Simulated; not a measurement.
The input, for the program:

```yaml
crystal:
  periodic: [false, false, false]
  atoms:
    - {symbol: B, position_ang: [0.000000, 0.000000, 0.177604]}
    - {symbol: Be, position_ang: [0.000000, 0.000000, -1.635209]}
    - {symbol: H, position_ang: [0.000000, 0.000000, 1.457604]}
basis:
  gaussian: {orbitals: cc-pVDZ}
magnetization: {spin_polarized: false, initial_magnetization: 2}
hamiltonian: {xc: {name: PBE0}}
correlation: {method: bccd_t, electrons: all}
scf: {omitted_lower_state_checks: [cluster_reference]}
```

```sh
$ dft run in.yaml --threads 1 --pin off --events-out ev --progress --plain --max-ram 2393MiB
```

Log:

```
these checks for a lower state are left out or cut short: cluster_reference
307 factors; integrals over basis functions are off by at most 1.1e-3 eV
mean field evaluation 1: about -1083.4865 eV, gradient 2.1e1 eV
mean field evaluation 2: about -1083.4943 eV, gradient 2.0e1 eV
mean field evaluation 4: about -1085.8673 eV, gradient 6.8e0 eV
mean field evaluation 8: about -1087.0044 eV, gradient 2.7e-1 eV
mean field evaluation 16: about -1086.9995 eV, gradient 4.2e-4 eV
mean field evaluation 32: about -1086.3227 eV, gradient 1.6e-3 eV
mean field evaluation 64: about -1082.5363 eV, gradient 5.0e0 eV
mean field evaluation 96: about -1086.0077 eV, gradient 2.4e0 eV
mean field -1086.99946203 eV, -39.9464934348 hartree, gradient 2.5e-7 eV, S^2 2.000000; 7 other end points of the search recorded, 0 dependent functions left out
reference -1081.82300032 eV, -39.7562619757 hartree; 6, 4 occupied and 27, 29 virtual orbitals, 307 factors
second order -2.23424090 eV of doubles, -0.12847387 eV of singles
cycle   1  -2.80424076 eV  change   -4.4e-1 eV  update   5.2e-2
cycle   2  -2.96647602 eV  change   -1.6e-1 eV  update   2.0e-2
cycle   3  -2.97907090 eV  change   -1.3e-2 eV  update   6.5e-3
cycle   4  -2.98080087 eV  change   -1.7e-3 eV  update   2.3e-3
cycle   5  -2.98079713 eV  change    3.7e-6 eV  update   1.1e-3
cycle   6  -2.98069211 eV  change    1.1e-4 eV  update   4.4e-4
cycle   7  -2.98079580 eV  change   -1.0e-4 eV  update   1.6e-4
cycle   8  -2.98078697 eV  change    8.8e-6 eV  update   6.9e-5
cycle   9  -2.98075804 eV  change    2.9e-5 eV  update   2.7e-5
cycle  10  -2.98076414 eV  change   -6.1e-6 eV  update   9.8e-6
perturbative correction -0.07220731 eV, -0.0026535698 hartree
Total energy: -1084.87597177 eV, -39.8684566071 hartree
Checks for a lower state left out: cluster_reference
```

Ran on 1 thread of Arm Neoverse V2, shared host: 2.7 s wall, 0.14 GiB peak host memory.
